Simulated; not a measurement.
Input for the program: R-r2SCAN/def2-TZVPPD on COS (SMILES O=C=S) with ghost functions. Files ending in .json are basis or fitting sets from the Basis Set Exchange.

Input:
```yaml
crystal:
  periodic: [false, false, false]
  atoms:
    - {symbol: O, position_ang: [1.42888886, 0.60524587, 0.11109722]}
    - {symbol: C, position_ang: [0.38896886, 0.17318790, -0.14694875]}
    - {symbol: S, position_ang: [-1.01719678, -0.41113910, -0.49456255]}
basis:
  gaussian:
    orbitals: def2-TZVPPD.json
    ghost_atoms:
      - {symbol: H, position_ang: [0.47026707, 0.19333344, 3.02195296]}
      - {symbol: H, position_ang: [-0.21461953, -0.09247748, 2.96600832]}
hamiltonian:
  xc: {name: r2SCAN}
scf: {lower_state_search: off}
```

The head of its log:

```
WARN dft: RAYON_NUM_THREADS=1 ignored (pool sized by the plan → 1); use --threads N
Functional definition: r2SCAN
these checks for a lower state are left out or cut short: stability, starts, cluster_reference, orbital_swaps, neighbouring_geometries, increment
integrals: 0.06 GiB planned
780 factors; their error is unknown
mean field: 0.50 GiB planned
mean field evaluation 1: about -13913.7306 eV, gradient 5.3e1 eV
mean field evaluation 2: about -13877.4698 eV, gradient 1.3e2 eV
```

What total energy does the run end on?

-511.5219 hartree.
